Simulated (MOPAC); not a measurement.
**PM6-D3H4X (COSMO acetonitrile) run of C4H4N+ (SMILES C=Cc1[cH+]n1)**

What is the energy difference between two shapes of C4H4N+ at PM6-D3H4X (COSMO acetonitrile)? 

The results are computed with MOPAC 23.2.5.

4 further runs of the same task are left out: 4 set aside as unsound or not needed.

## (1) Starting point

C4H4N+ has 9 atoms, charge +1, and is taken as a singlet. SMILES: `C=Cc1[cH+]n1`. The coordinates come from a GFN2-xTB relaxation. This is one conformer, not always the lowest.

Bond lengths: C1–C2 1.354 Å, C2–C3 1.388 Å, C3–C4 1.384 Å, C3–N5 1.369 Å, C4–N5 1.306 Å, C1–H6 1.082 Å, C1–H7 1.081 Å, C2–H8 1.084 Å, C4–H9 1.070 Å. Some angles: C1–C2–C3 120.1°, C2–C3–C4 156.9°, C2–C3–N5 146.5°, C4–C3–N5 56.6°, C3–C4–N5 61.1°, C3–N5–C4 62.3°, C1–C2–H8 122.0°, C3–C2–H8 117.9°, C2–C1–H6 121.8°, C2–C1–H7 120.9°.

## (2) Energy and one-electron properties at PM6-D3H4X (COSMO acetonitrile)

File run.mop:

```
PM6-D3H4X PI ENPART VECTORS BONDS CHARGE=1 EPS=35.7 1SCF AUX(PRECISION=9) THREADS=1


C     -0.177540     0.796710     1.491030
C     -0.344350    -0.270550     0.674030
C      0.123350    -0.227430    -0.632340
C      0.365990    -0.691710    -1.913490
N      0.764760     0.509350    -1.591000
H      0.317740     1.698730     1.156060
H     -0.536960     0.777250     2.510150
H     -0.840860    -1.175450     1.004560
H      0.327880    -1.416900    -2.698990
```

The run is started by

```bash
$ mopac run.mop
```

run.out:

```text
MOPAC v23.2.5
PM6-D3H4X CALCULATION RESULTS
[...]
           Empirical Formula: C4 H4 N  =     9 atoms
      MOLECULAR POINT GROUP   :   Cs
[...]
     SCF FIELD WAS ACHIEVED
[...]
          FINAL HEAT OF FORMATION =        245.76703 KCAL/MOL =    1028.28926 KJ/MOL
          VAN DER WAALS AREA      =        110.95 SQUARE ANGSTROMS
          DIELECTRIC ENERGY       =         -2.63838 EV
          COSMO AREA              =        110.95 SQUARE ANGSTROMS
          COSMO VOLUME            =         94.83 CUBIC ANGSTROMS
          IONIZATION POTENTIAL    =         12.188519 EV
          HOMO LUMO ENERGIES (EV) =        -12.189 -2.685
          NO. OF FILLED LEVELS    =         12
          MOLECULAR WEIGHT        =         66.0823         POINT GROUP:  Cs
[...]
                             CARTESIAN COORDINATES
   1    C       -0.177540000     0.796710000     1.491030000
   2    C       -0.344350000    -0.270550000     0.674030000
   3    C        0.123350000    -0.227430000    -0.632340000
   4    C        0.365990000    -0.691710000    -1.913490000
   5    N        0.764760000     0.509350000    -1.591000000
   6    H        0.317740000     1.698730000     1.156060000
   7    H       -0.536960000     0.777250000     2.510150000
   8    H       -0.840860000    -1.175450000     1.004560000
   9    H        0.327880000    -1.416900000    -2.698990000
           Empirical Formula: C4 H4 N  =     9 atoms
      MOLECULAR POINT GROUP   :   Cs
[...]
              NET ATOMIC CHARGES AND DIPOLE CONTRIBUTIONS
  ATOM NO.   TYPE          CHARGE      No. of ELECS.   s-Pop       p-Pop
    1          C           0.080168        3.9198     1.16035     2.75948
    2          C          -0.297867        4.2979     1.09091     3.20696
    3          C           0.308337        3.6917     1.10804     2.58362
    4          C           0.142931        3.8571     1.16366     2.69341
    5          N          -0.134519        5.1345     1.79514     3.33938
    6          H           0.180006        0.8200     0.81999
    7          H           0.186613        0.8134     0.81339
    8          H           0.237290        0.7627     0.76271
    9          H           0.297040        0.7030     0.70296
 DIPOLE           X         Y         Z       TOTAL
 POINT-CHG.    -1.030    -1.810     0.739     2.209
 HYBRID        -0.090    -0.369    -0.190     0.425
 SUM           -1.120    -2.179     0.549     2.511
[...]
 * JOB ENDED NORMALLY *
[...]
```

Wall time 0.04 s (1 thread of Arm Neoverse N1, shared host).

Atomic charges (e):

| atom | program's own |
| --- | --- |
| C1 | +0.080 |
| C2 | -0.298 |
| C3 | +0.308 |
| C4 | +0.143 |
| N5 | -0.135 |
| H6 | +0.180 |
| H7 | +0.187 |
| H8 | +0.237 |
| H9 | +0.297 |

## (3) The distorted shape at the same level

File run.mop:

```
PM6-D3H4X EPS=35.7 1SCF BONDS PI VECTORS CHARGE=1 ENPART AUX(PRECISION=6) T=10M THREADS=1
job C4H4N

C     -0.177540     0.796710     1.491030
C     -0.344350    -0.270550     0.674030
C      0.147562    -0.273759    -0.760181
C      0.365990    -0.691710    -1.913490
N      0.764760     0.509350    -1.591000
H      0.317740     1.698730     1.156060
H     -0.536960     0.777250     2.510150
H     -0.840860    -1.175450     1.004560
H      0.327880    -1.416900    -2.698990
```

The run is started by

```bash
$ mopac run.mop
```

run.out:

```text
MOPAC v23.2.5
PM6-D3H4X CALCULATION RESULTS
[...]
           Empirical Formula: C4 H4 N  =     9 atoms
      MOLECULAR POINT GROUP   :   Cs
[...]
     SCF FIELD WAS ACHIEVED
[...]
          FINAL HEAT OF FORMATION =        289.35077 KCAL/MOL =    1210.64364 KJ/MOL
          VAN DER WAALS AREA      =        111.07 SQUARE ANGSTROMS
          DIELECTRIC ENERGY       =         -2.65899 EV
          COSMO AREA              =        111.07 SQUARE ANGSTROMS
          COSMO VOLUME            =         95.01 CUBIC ANGSTROMS
          IONIZATION POTENTIAL    =         11.862414 EV
          HOMO LUMO ENERGIES (EV) =        -11.862 -2.548
          NO. OF FILLED LEVELS    =         12
          MOLECULAR WEIGHT        =         66.0823         POINT GROUP:  Cs
[...]
                             CARTESIAN COORDINATES
   1    C       -0.177540000     0.796710000     1.491030000
   2    C       -0.344350000    -0.270550000     0.674030000
   3    C        0.147562000    -0.273759000    -0.760181000
   4    C        0.365990000    -0.691710000    -1.913490000
   5    N        0.764760000     0.509350000    -1.591000000
   6    H        0.317740000     1.698730000     1.156060000
   7    H       -0.536960000     0.777250000     2.510150000
   8    H       -0.840860000    -1.175450000     1.004560000
   9    H        0.327880000    -1.416900000    -2.698990000
           Empirical Formula: C4 H4 N  =     9 atoms
      MOLECULAR POINT GROUP   :   Cs
[...]
              NET ATOMIC CHARGES AND DIPOLE CONTRIBUTIONS
  ATOM NO.   TYPE          CHARGE      No. of ELECS.   s-Pop       p-Pop
    1          C          -0.081999        4.0820     1.15046     2.93154
    2          C          -0.171702        4.1717     1.10772     3.06398
    3          C           0.225277        3.7747     1.11292     2.66180
    4          C           0.148631        3.8514     1.13593     2.71544
    5          N          -0.019532        5.0195     1.78040     3.23913
    6          H           0.180792        0.8192     0.81921
    7          H           0.191576        0.8084     0.80842
    8          H           0.214639        0.7854     0.78536
    9          H           0.312318        0.6877     0.68768
 DIPOLE           X         Y         Z       TOTAL
 POINT-CHG.    -0.608    -2.202    -0.963     2.479
 HYBRID        -0.036    -0.355    -0.334     0.489
 SUM           -0.644    -2.557    -1.296     2.938
[...]
 * JOB ENDED NORMALLY *
[...]
```

It took 0.04 s on 1 thread of Arm Neoverse N1, shared host.

Atomic charges (e):

| atom | program's own |
| --- | --- |
| C1 | -0.082 |
| C2 | -0.172 |
| C3 | +0.225 |
| C4 | +0.149 |
| N5 | -0.020 |
| H6 | +0.181 |
| H7 | +0.192 |
| H8 | +0.215 |
| H9 | +0.312 |

## (4) What came out

At PM6-D3H4X (COSMO acetonitrile):

```
                              quantity           value
              first shape: HOMO energy       -12.19 eV
              first shape: LUMO energy        -2.69 eV
            first shape: HOMO–LUMO gap         9.50 eV
        first shape: heat of formation  245.8 kcal/mol
          distorted shape: HOMO energy       -11.86 eV
          distorted shape: LUMO energy        -2.55 eV
        distorted shape: HOMO–LUMO gap         9.31 eV
    distorted shape: heat of formation  289.4 kcal/mol
energy change with the atoms displaced        1.890 eV
```

In words: With the atoms displaced the energy rises by 1.89 eV (182 kJ/mol). The first shape isn't relaxed at this level, so the change isn't measured from a minimum.
